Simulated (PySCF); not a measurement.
Lewis adducts of Ga(CH3)3. Isolated molecules, 0 K electronic values unless said otherwise. One relaxed conformer stands for each flexible species; it need not be the lowest. Strings in code marks are SMILES.

The HOMO–LUMO gap from two functionals at the same geometries (PBE0-D3(BJ)/def2-SVP), both in PySCF: PBE-D3(BJ)/def2-TZVP and M06-2X/def2-TZVP. 

```csv
species,M06-2X/def2-TZVP (eV)
adduct with NH3 ([Ga(CH3)3(NH3)]),8.41
free base NH3 (`N`),10.91
free base H2O (`O`),12.30
adduct with NCH,7.99
adduct with CH3CN ([Ga(CH3)3(CH3CN)]),8.30
free base CH3CN (`CC#N`),12.25
adduct with H2S ([Ga(CH3)3(H2S)]),8.83
free base H2S (`S`),10.18
free base CH3OH (`CO`),11.28
adduct with S(CH3)2 ([Ga(CH3)3(S(CH3)2)]),9.09
```

What does PBE-D3(BJ)/def2-TZVP give for each?


- adduct with NH3 ([Ga(CH3)3(NH3)]): 4.67
- free base NH3 (`N`): 6.26
- free base H2O (`O`): 6.93
- adduct with NCH: 3.57
- adduct with CH3CN ([Ga(CH3)3(CH3CN)]): 3.95
- free base CH3CN (`CC#N`): 7.80
- adduct with H2S ([Ga(CH3)3(H2S)]): 4.56
- free base H2S (`S`): 5.71
- free base CH3OH (`CO`): 6.38
- adduct with S(CH3)2 ([Ga(CH3)3(S(CH3)2)]): 4.96
Over these rows, drawn at random from the members with no instability flagged (it was tested for open shells, ions and some series alone), PBE minus M06-2X: mean -4.47 eV, from -5.37 eV to -3.74 eV.
